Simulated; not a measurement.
**CH2O with CH3Cl: structure and interaction energy**

An exercise on one series of results from a longer session: the logs are not shown, and one member is left open.

Method: PBE0-D4 structure, single points in def2-TZVPPD; program: unnamed code, Gaussian basis.

Levels: PBE-D4, revPBE-D4, BLYP-D4, r2SCAN-D4, B97M-V, PBE0-D4, B3LYP-D4, HSE06-D4, wB97X-V, wB97M-V, B2PLYP, Hartree-Fock, MP2, CCSD, CCSD(T). The reference is CCSD(T) extrapolated to the basis limit.

Correlated methods freeze the cores. B3LYP uses VWN-RPA correlation. B2PLYP carries no dispersion term here.

27 further runs of the same task are left out: 27 set aside as unsound or not needed.

### Where the work starts

The pair, from a GFN2-xTB docking trial: 9 atoms, charge 0, spin multiplicity 1.

Atoms are counted from 1 here; the program's logs count them from 0.

Bond lengths: C1–O2 1.201 Å, C1–H3 1.101 Å, C1–H4 1.101 Å, C5–Cl6 1.771 Å, C5–H7 1.087 Å, C5–H8 1.086 Å, C5–H9 1.090 Å. Angles: O2–C1–H3 122.7°, O2–C1–H4 122.5°, H3–C1–H4 114.6°, Cl6–C5–H7 108.2°, Cl6–C5–H8 108.4°, Cl6–C5–H9 107.4°, H7–C5–H8 111.1°, H7–C5–H9 110.8°, H8–C5–H9 110.8°.

Geometry (Å):

```xyz
9

C     0.07760   -0.03290   -1.75240
O    -0.91400   -0.56460   -1.33330
H     0.97760   -0.59670   -2.04280
H     0.13130    1.04900   -1.94920
C    -0.17540   -0.01220    1.49840
Cl    1.25150    0.47680    0.57040
H    -0.58160    0.86930    1.98790
H     0.12840   -0.75870    2.22690
H    -0.89550   -0.43000    0.79420
```

Atoms 1 to 4 are fragment A (CH2O), the rest fragment B (CH3Cl).

The first run:

Input file pre/in.yaml:

```yaml
crystal:
  periodic: [false, false, false]
  atoms:
    - {symbol: C, position_ang: [0.077600, -0.032900, -1.752400]}
    - {symbol: O, position_ang: [-0.914000, -0.564600, -1.333300]}
    - {symbol: H, position_ang: [0.977600, -0.596700, -2.042800]}
    - {symbol: H, position_ang: [0.131300, 1.049000, -1.949200]}
    - {symbol: C, position_ang: [-0.175400, -0.012200, 1.498400]}
    - {symbol: Cl, position_ang: [1.251500, 0.476800, 0.570400]}
    - {symbol: H, position_ang: [-0.581600, 0.869300, 1.987900]}
    - {symbol: H, position_ang: [0.128400, -0.758700, 2.226900]}
    - {symbol: H, position_ang: [-0.895500, -0.430000, 0.794200]}
basis:
  gaussian: {orbitals: def2-SVP}
hamiltonian: {xc: pbe, dispersion: d4}
relax: {f_tol: 0.03, max_steps: 250}
```

No record of the launch command was kept for these runs.

Steps of the session up to this table: A first relaxation in a small basis; Relaxation at PBE0-D4; CCSD(T)/def2-TZVPPD; MP2/def2-QZVPPD; Vibrations of the pair.

One of the session's tables, all rows but one given; the rest of the session is left out.

| method | interaction (kcal/mol) |
| --- | --- |
| PBE-D4 | -3.63 |
| revPBE-D4 | -3.19 |
| BLYP-D4 | ? |
| r2SCAN-D4 | -3.64 |
| B97M-V | -3.54 |
| PBE0-D4 | -3.44 |
| B3LYP-D4 | -3.42 |
| HSE06-D4 | -3.42 |
| wB97X-V | -3.28 |
| wB97M-V | -3.32 |
| B2PLYP | -2.17 |
| Hartree-Fock | -0.80 |
| MP2 | -3.00 |
| CCSD | -2.35 |
| CCSD(T) | -2.73 |
| CCSD(T)/CBS | -3.27 |

Estimate the missing values for BLYP-D4.

The run gave: interaction (kcal/mol): -3.34. In the column «interaction (kcal/mol)» it lies between HSE06-D4 (-3.42) and wB97M-V (-3.32).

Run times: 218 of the runs behind this (inputs of 4 to 9 atoms) took 0.2 to 35 s of wall time each (median 1.1 s), on 4 threads (processor not recorded). Of these: revPBE-D4/def2-TZVPPD (7 runs, 4 to 9 atoms), 0.2 to 1.1 s each; PBE-D4/def2-TZVPPD (28 runs, 4 to 9 atoms), 0.25 to 1.1 s each; B97M-V/def2-TZVPPD (7 runs, 4 to 9 atoms), 0.55 to 3.4 s each; r2SCAN-D4/def2-TZVPPD (28 runs, 4 to 9 atoms), 0.35 to 1.8 s each; MP2/def2-QZVPPD (3 runs, 4 to 9 atoms), 7.5 to 14 s each; PBE0-D4/def2-TZVP vibrational analysis (9 atoms), 35 s. Each time covers all that its run computed. The program was a development build.
